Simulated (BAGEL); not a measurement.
# HF/6-31G(d) (density fitting with qzvpp-jkfit, spherical functions) run of C2H4FNO (SMILES N/C=C(\O)F)

Aim: the vertical ionisation energy of C2H4FNO at HF/6-31G* (density fitting with qzvpp-jkfit, spherical functions), from 2 runs. 

The calculation is run with BAGEL 1.2.2.

2 further runs of the same task are left out: 2 that didn't finish.

## Step 1: The structure to begin with

The species is C2H4FNO (9 atoms), meant as a singlet with charge 0. As SMILES, `N/C=C(\O)F`. Geometry: relaxed at PBE0-D4/def2-TZVP. This is one conformer, not always the lowest.

Bond lengths: N1–C2 1.399 Å, C2–C3 1.324 Å, C3–O4 1.346 Å, C3–F5 1.343 Å, N1–H6 1.010 Å, N1–H7 1.010 Å, C2–H8 1.082 Å, O4–H9 0.964 Å. Angles: N1–C2–C3 124.3°, C2–C3–O4 124.9°, C2–C3–F5 121.7°, O4–C3–F5 113.4°, N1–C2–H8 117.2°, C3–C2–H8 118.4°, C2–N1–H6 112.2°, C2–N1–H7 112.7°, C3–O4–H9 109.7°, H6–N1–H7 109.8°.

## Step 2: The energy at HF/6-31G(d) (density fitting with qzvpp-jkfit, spherical functions)

Contents of hf.json:

```json
{ "bagel": [

{
  "title": "molecule",
  "basis": "6-31gs.json",
  "df_basis": "qzvpp-jkfit",
  "angstrom": true,
  "geometry": [
    { "atom": "N", "xyz": [   -0.396100,    0.066200,   -1.453200 ] },
    { "atom": "C", "xyz": [    0.563000,   -0.187600,   -0.466800 ] },
    { "atom": "C", "xyz": [    0.329700,   -0.119000,    0.835000 ] },
    { "atom": "O", "xyz": [   -0.795100,    0.366700,    1.391400 ] },
    { "atom": "F", "xyz": [    1.243900,   -0.510700,    1.737600 ] },
    { "atom": "H", "xyz": [   -1.222100,    0.510100,   -1.077100 ] },
    { "atom": "H", "xyz": [   -0.032200,    0.614300,   -2.219200 ] },
    { "atom": "H", "xyz": [    1.536700,   -0.521700,   -0.798800 ] },
    { "atom": "H", "xyz": [   -1.139400,   -0.264700,    2.033900 ] }
  ]
},
{
  "title": "hf"
},
{
  "title": "print",
  "file": "orbitals.molden",
  "orbitals": true
}

]}
```

The basis set 6-31G* is read from a file made from the Basis Set Exchange's data (not shown).

Command:

```console
$ BAGEL_NUM_THREADS=1 BAGEL hf.json > hf.out
```

Output:

```text
* using 1 threads per process

  ===============================================================
  ===============================================================

  *** Geometry ***

  { "atom" : "N", "xyz" : [     -0.748521,      0.125100,     -2.746150 ] },
  { "atom" : "C", "xyz" : [      1.063916,     -0.354513,     -0.882124 ] },
  { "atom" : "C", "xyz" : [      0.623043,     -0.224877,      1.577921 ] },
  { "atom" : "O", "xyz" : [     -1.502521,      0.692963,      2.629365 ] },
  { "atom" : "F", "xyz" : [      2.350630,     -0.965083,      3.283588 ] },
  { "atom" : "H", "xyz" : [     -2.309434,      0.963949,     -2.035424 ] },
  { "atom" : "H", "xyz" : [     -0.060849,      1.160859,     -4.193680 ] },
  { "atom" : "H", "xyz" : [      2.903942,     -0.985870,     -1.509513 ] },
  { "atom" : "H", "xyz" : [     -2.153154,     -0.500211,      3.843514 ] },

  Number of auxiliary basis functions:      453

  Since a DF basis is specified, we compute 2- and 3-index integrals:
    o Being stored without compression. Storage requirement is 0.022 GB

  Number of basis functions:       78
  Number of electrons      :       40

    * METHOD: MOLECULE                             0.17

  *** RHF ***

  === Nuclear Repulsion ===
   177.5582969346

      * DIIS with orbital gradients will be used.

  === RHF iteration (6-31gs.json) ===
      0       -306.52140307          0.02324257           0.04
      1       -306.69529887          0.01343799           0.04
      2       -306.76094166          0.00181763           0.04
      3       -306.76281319          0.00049413           0.04
      4       -306.76294624          0.00012494           0.04
      5       -306.76296732          0.00005891           0.04
      6       -306.76297020          0.00002171           0.04
      7       -306.76297066          0.00000632           0.04
      8       -306.76297070          0.00000214           0.04
      9       -306.76297070          0.00000110           0.04
     10       -306.76297070          0.00000022           0.04
     11       -306.76297070          0.00000011           0.04
     12       -306.76297070          0.00000003           0.04
     13       -306.76297070          0.00000001           0.04
     14       -306.76297070          0.00000000           0.04
    * SCF iteration converged.

    * Permanent dipole moment:
           (    0.297651,    -0.127691,     0.154003) a.u.

    * METHOD: HF                                   0.71

    * METHOD: PRINT                                0.01

  ===============================================================
```

Wall time 1.1 s (1 thread of Arm Neoverse V2, shared host); peak memory 0.1 GiB.

## Step 3: The doublet cation, same level

Contents of input.json:

```json
{ "bagel" : [

{
  "title" : "molecule",
  "basis" : "6-31gs.json",
  "df_basis" : "qzvpp-jkfit",
  "angstrom" : true,
  "geometry" : [
    { "atom" : "N", "xyz" : [      -0.396100,       0.066200,      -1.453200 ] },
    { "atom" : "C", "xyz" : [       0.563000,      -0.187600,      -0.466800 ] },
    { "atom" : "C", "xyz" : [       0.329700,      -0.119000,       0.835000 ] },
    { "atom" : "O", "xyz" : [      -0.795100,       0.366700,       1.391400 ] },
    { "atom" : "F", "xyz" : [       1.243900,      -0.510700,       1.737600 ] },
    { "atom" : "H", "xyz" : [      -1.222100,       0.510100,      -1.077100 ] },
    { "atom" : "H", "xyz" : [      -0.032200,       0.614300,      -2.219200 ] },
    { "atom" : "H", "xyz" : [       1.536700,      -0.521700,      -0.798800 ] },
    { "atom" : "H", "xyz" : [      -1.139400,      -0.264700,       2.033900 ] }
  ]
},

{
  "title" : "uhf",
  "charge" : 1,
  "nopen" : 1
},

{
  "title" : "print",
  "file" : "orbitals.molden",
  "orbitals" : true
}

]}
```

The basis set 6-31G* is read from a file made from the Basis Set Exchange's data (not shown).

Command:

```console
$ BAGEL_NUM_THREADS=1 BAGEL input.json > input.out
```

Output:

```text
* using 1 threads per process

  ===============================================================
  ===============================================================

  *** Geometry ***

  { "atom" : "N", "xyz" : [     -0.748521,      0.125100,     -2.746150 ] },
  { "atom" : "C", "xyz" : [      1.063916,     -0.354513,     -0.882124 ] },
  { "atom" : "C", "xyz" : [      0.623043,     -0.224877,      1.577921 ] },
  { "atom" : "O", "xyz" : [     -1.502521,      0.692963,      2.629365 ] },
  { "atom" : "F", "xyz" : [      2.350630,     -0.965083,      3.283588 ] },
  { "atom" : "H", "xyz" : [     -2.309434,      0.963949,     -2.035424 ] },
  { "atom" : "H", "xyz" : [     -0.060849,      1.160859,     -4.193680 ] },
  { "atom" : "H", "xyz" : [      2.903942,     -0.985870,     -1.509513 ] },
  { "atom" : "H", "xyz" : [     -2.153154,     -0.500211,      3.843514 ] },

  Number of auxiliary basis functions:      453

  Since a DF basis is specified, we compute 2- and 3-index integrals:
    o Being stored without compression. Storage requirement is 0.022 GB

  Number of basis functions:       78
  Number of electrons      :       40

    * METHOD: MOLECULE                             0.17

  *** Open-shell HF ***

  === Nuclear Repulsion ===
   177.5582969346

      * DIIS with orbital gradients will be used.

  === UHF iteration (6-31gs.json) ===
      0       -306.24610012          0.04852702           0.08
      1       -306.39726105          0.03300242           0.08
      2       -306.45072092          0.02211500           0.08
      3       -306.49448979          0.00121428           0.08
      4       -306.49537271          0.00054774           0.08
      5       -306.49564936          0.00042129           0.08
      6       -306.49598446          0.00033052           0.08
      7       -306.49626189          0.00028929           0.08
      8       -306.49648939          0.00019092           0.08
      9       -306.49657608          0.00013248           0.08
     10       -306.49662693          0.00006865           0.08
     11       -306.49663446          0.00004125           0.08
     12       -306.49663959          0.00001433           0.08
     13       -306.49664000          0.00000814           0.08
     14       -306.49664028          0.00000441           0.08
     15       -306.49664033          0.00000202           0.08
     16       -306.49664034          0.00000135           0.08
     17       -306.49664034          0.00000074           0.08
     18       -306.49664035          0.00000047           0.08
     19       -306.49664035          0.00000024           0.08
     20       -306.49664035          0.00000016           0.08
     21       -306.49664035          0.00000008           0.08
     22       -306.49664035          0.00000003           0.08
     23       -306.49664035          0.00000002           0.08
     24       -306.49664035          0.00000001           0.08
    * SCF iteration converged.

    * S^2 (UHF) is 0.7925

    * Permanent dipole moment:
           (    0.500211,    -0.113138,     1.374770) a.u.

    * METHOD: UHF                                  2.10

    * METHOD: PRINT                                0.01

  ===============================================================
```

Wall time 2.4 s (1 thread of Arm Neoverse V2, shared host); peak memory 0.1 GiB.

## Step 4: Results

Level: HF/6-31G* (density fitting with qzvpp-jkfit, spherical functions).

| quantity | value |
| --- | --- |
| singlet C2H4FNO: total energy | -306.76297 Eh |
| singlet C2H4FNO: dipole moment | 0.91 D |
| singlet C2H4FNO: HOMO energy | -8.40 eV |
| singlet C2H4FNO: LUMO energy | 5.61 eV |
| singlet C2H4FNO: HOMO–LUMO gap | 14.01 eV |
| doublet cation: total energy | -306.49664 Eh |
| doublet cation: ⟨S²⟩ | 0.792 |
| vertical ionisation energy (to the doublet cation) | 7.247 eV |

In words: Removing an electron at fixed nuclei costs 7.25 eV (167 kcal/mol). The negative HOMO energy of the first species, 8.40 eV, lies 1.15 eV above that difference.
